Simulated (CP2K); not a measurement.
# AlPH4O (SMILES [AlH2][O]P): GFN1-xTB

Aim: the vertical ionisation energy of AlPH4O at GFN1-xTB, from 2 runs. 

Program for the calculation: CP2K 2026.2.

5 further runs of the same task are left out: 2 that didn't finish, 3 set aside as unsound or not needed.

### Step 1. The structure to begin with

AlPH4O: 7 atoms, total charge 0, spin state singlet. SMILES: `[AlH2][O]P`. Geometry: a GFN2-xTB relaxation, a rough one for these elements and not checked as a minimum. This is one conformer, not always the lowest.

Bond lengths: Al1–O2 1.665 Å, O2–P3 1.667 Å, Al1–H4 1.529 Å, Al1–H5 1.531 Å, P3–H6 1.405 Å, P3–H7 1.408 Å. Angles: Al1–O2–P3 179.3°, O2–Al1–H4 119.0°, O2–Al1–H5 117.8°, O2–P3–H6 95.9°, O2–P3–H7 96.0°, H4–Al1–H5 123.2°, H6–P3–H7 90.9°.

### Step 2. Energy and forces at GFN1-xTB

Input file gas.inp:

```
&GLOBAL
 PROJECT gas
 RUN_TYPE ENERGY_FORCE
 PRINT_LEVEL MEDIUM
&END GLOBAL

&FORCE_EVAL
 METHOD QS
 &DFT
  CHARGE 0
  MULTIPLICITY 1
  # Quickstep
  &QS
   METHOD XTB
   EPS_DEFAULT 1.0E-10
   &XTB
    GFN_TYPE 1
    CHECK_ATOMIC_CHARGES F
   &END XTB
  &END QS
  &POISSON
   PERIODIC NONE
   POISSON_SOLVER ANALYTIC
  &END POISSON
  # SCF settings
  &SCF
   SCF_GUESS ATOMIC
   EPS_SCF 1.0E-07
   MAX_SCF 150
   &DIAGONALIZATION
    ALGORITHM STANDARD
   &END DIAGONALIZATION
   &MIXING
    METHOD DIRECT_P_MIXING
    ALPHA 0.4
   &END MIXING
  &END SCF
  # extra output
  &PRINT
   &MOMENTS
    PERIODIC F
    REFERENCE COM
    MAX_MOMENT 1
   &END MOMENTS
   &MO ON
    ENERGIES T
    OCCUPATION_NUMBERS T
    NDIGITS 6
    &EACH
     QS_SCF 0
    &END EACH
    ADD_LAST NUMERIC
   &END MO
   &HIRSHFELD OFF
   &END HIRSHFELD
  &END PRINT
 &END DFT
 &SUBSYS
  # box in angstrom
  &CELL
   ABC [angstrom] 13.8 13 13.5
   PERIODIC NONE
  &END CELL
  &COORD
   Al    -1.235120     0.334860    -0.834690
   O      0.260140    -0.003850    -0.186030
   P      1.766500    -0.337580     0.446410
   H     -1.781220    -0.559570    -1.947550
   H     -2.014580     1.516740    -0.251980
   H      1.641170     0.500830     1.566900
   H      1.363110    -1.451440     1.206940
  &END COORD
  &TOPOLOGY
   &CENTER_COORDINATES
   &END CENTER_COORDINATES
  &END TOPOLOGY
 &END SUBSYS
 # extra output
 &PRINT
  &FORCES ON
  &END FORCES
 &END PRINT
&END FORCE_EVAL
```

Run with:

```console
$ OMP_NUM_THREADS=1 cp2k.psmp gas.inp > gas.out
```

What it wrote (excerpt; [...] marks lines left out):

```text
CP2K| version string:                                       CP2K version 2026.2
[...]
 GLOBAL| Method name                                                        CP2K
[...]
 GLOBAL| Run type                                                   ENERGY_FORCE
[...]
                             - Atoms:                                          7
[...]
                             - Spherical basis functions:                     30
[...]
 Number of electrons:                                                         18
[...]
     1 P_Mix/Diag. 0.40E+00    0.0     0.98595351       -10.7019284830 -1.07E+01
[...]
    20 DIIS/Diag.  0.10E-06    0.0     0.00000010       -10.8650251915 -1.65E-13
  *** SCF run converged in    20 steps ***
[...]
 TB_DIPOLE| Moment [Debye]         -0.40425158       0.07536782      -0.14272427
 TB_DIPOLE| Derivative [a.u.]       0.00000000       0.00000000       0.00000000
[...]
 ENERGY| Total FORCE_EVAL ( QS ) energy [hartree]            -10.865025191493471
 FORCES| Atomic forces [hartree/bohr]
 FORCES|   Atom     x               y               z               |f|
 FORCES|      1 -2.59598024E-02  5.69747775E-03 -9.87604944E-03   2.83532881E-02
 FORCES|      2  1.97911564E-02 -5.33097203E-03  6.50218958E-03   2.15031998E-02
 FORCES|      3 -4.50465229E-03  2.30430886E-03 -7.64792579E-03   9.17019631E-03
 FORCES|      4  4.77261505E-03 -3.92971051E-04  2.05279997E-03   5.21020809E-03
 FORCES|      5  4.81813926E-03 -1.24456648E-03  9.43674633E-04   5.06497122E-03
 FORCES|      6  1.05659463E-03  1.56397246E-03  5.00726587E-03   5.35117871E-03
 FORCES|      7  2.59493454E-05 -2.59724950E-03  3.01804518E-03   3.98183061E-03
 FORCES| Sum     2.66093706E-16 -6.07153217E-18  6.59194921E-17
 FORCES| Total atomic force                                       2.74204492E-16
[...]
```

Wall time 0.61 s (1 thread of Arm Neoverse N1, shared host); peak memory 0.15 GiB.

### Step 3. The doublet cation, same level

Input file job.inp:

```
&GLOBAL
  PROJECT job
  RUN_TYPE ENERGY_FORCE
  PRINT_LEVEL MEDIUM
&END

&FORCE_EVAL
  METHOD QUICKSTEP
  &DFT
    CHARGE 1
    MULTIPLICITY 2
    UNRESTRICTED_KOHN_SHAM T
    &QS
      METHOD XTB
      EPS_DEFAULT 1.0E-10
      &XTB
        GFN_TYPE 1
        CHECK_ATOMIC_CHARGES F
      &END
    &END
    # no periodic images
    &POISSON
      PERIODIC NONE
      POISSON_SOLVER ANALYTIC
    &END
    # self-consistent field
    &SCF
      SCF_GUESS ATOMIC
      EPS_SCF 1.0E-07
      MAX_SCF 30
      &OT ON
        MINIMIZER DIIS
        PRECONDITIONER FULL_SINGLE_INVERSE
      &END
      &OUTER_SCF
        EPS_SCF 1.0E-07
        MAX_SCF 5
      &END
    &END
    &PRINT
      &MOMENTS
        PERIODIC F
        REFERENCE COM
        MAX_MOMENT 1
      &END
      &MO_CUBES
        NLUMO 3
        NHOMO -1
        WRITE_CUBE F
      &END
      &HIRSHFELD OFF
      &END
    &END
  &END
  # structure
  &SUBSYS
    &CELL
      ABC [angstrom] 13.8 13 13.5
      PERIODIC NONE
    &END
    &COORD
      Al    -1.235120     0.334860    -0.834690
      O      0.260140    -0.003850    -0.186030
      P      1.766500    -0.337580     0.446410
      H     -1.781220    -0.559570    -1.947550
      H     -2.014580     1.516740    -0.251980
      H      1.641170     0.500830     1.566900
      H      1.363110    -1.451440     1.206940
    &END
    &TOPOLOGY
      &CENTER_COORDINATES
      &END
    &END
  &END
  &PRINT
    &FORCES ON
    &END
  &END
&END
```

Run with:

```console
$ OMP_NUM_THREADS=1 cp2k.psmp -i job.inp -o job.out
```

What it wrote (excerpt; [...] marks lines left out):

```text
CP2K| version string:                                       CP2K version 2026.2
[...]
 GLOBAL| Method name                                                        CP2K
[...]
 GLOBAL| Run type                                                   ENERGY_FORCE
[...]
                             - Atoms:                                          7
[...]
                             - Spherical basis functions:                     30
[...]
 Number of electrons:                                                          9
[...]
     1 OT DIIS     0.80E-01    0.0     0.14134974        -9.9247572222 -9.92E+00
[...]
     7 OT DIIS     0.80E-01    0.0     0.00000004       -10.3296110596 -1.56E-12
  *** SCF run converged in     7 steps ***
[...]
 TB_DIPOLE| Moment [Debye]         -2.58378690       0.51606352       0.43781550
 TB_DIPOLE| Derivative [a.u.]       0.00000000       0.00000000       0.00000000
[...]
 ENERGY| Total FORCE_EVAL ( QS ) energy [hartree]            -10.329611059620126
 FORCES| Atomic forces [hartree/bohr]
 FORCES|   Atom     x               y               z               |f|
 FORCES|      1 -2.86299253E-02  4.74779010E-03 -1.43410630E-02   3.23709781E-02
 FORCES|      2  4.85601001E-02 -7.15303091E-03  1.94229965E-02   5.27873276E-02
 FORCES|      3 -4.32185427E-02  4.56730570E-04  3.54993271E-03   4.33664969E-02
 FORCES|      4  5.01924013E-03  1.58252496E-03  1.75152160E-03   5.54661921E-03
 FORCES|      5  4.32373149E-03 -3.19519953E-03  1.73327923E-03   5.64873534E-03
 FORCES|      6  8.02081349E-03  8.73407841E-03 -5.33906500E-03   1.30047372E-02
 FORCES|      7  5.92458286E-03 -5.17289359E-03 -6.77760196E-03   1.03824563E-02
 FORCES| Sum    -3.20923843E-17  5.11743425E-17 -8.67361738E-17
 FORCES| Total atomic force                                       1.05697201E-16
[...]
```

Wall time 1.4 s (1 thread of Arm Neoverse N1, shared host); peak memory 0.15 GiB.

### Step 4. Summary of results

Level: GFN1-xTB.

```
                                                 quantity         value
                             singlet AlPH4O: total energy  -10.86503 Eh
singlet AlPH4O: dipole moment (from atomic charges alone)        0.44 D
                              singlet AlPH4O: HOMO energy     -11.19 eV
                        singlet AlPH4O: dispersion energy  -4.49 kJ/mol
                 singlet AlPH4O: largest force on an atom    1.458 eV/Å
                             doublet cation: total energy  -10.32961 Eh
       doublet cation: HOMO energy (highest over α and β)     -17.72 eV
                        doublet cation: dispersion energy  -4.49 kJ/mol
                 doublet cation: largest force on an atom    2.714 eV/Å
       vertical ionisation energy (to the doublet cation)     14.569 eV
```

What this shows: Removing an electron at fixed nuclei costs 14.57 eV (1406 kJ/mol). The largest force (singlet AlPH4O) is 1.46 eV/Å: the shape isn't a stationary point for this species at this level. No empirical shift is applied, and without it xTB methods put this difference several eV too high. The dipole (singlet AlPH4O) comes from point charges on the atoms alone, without atomic dipoles, so it is partial.
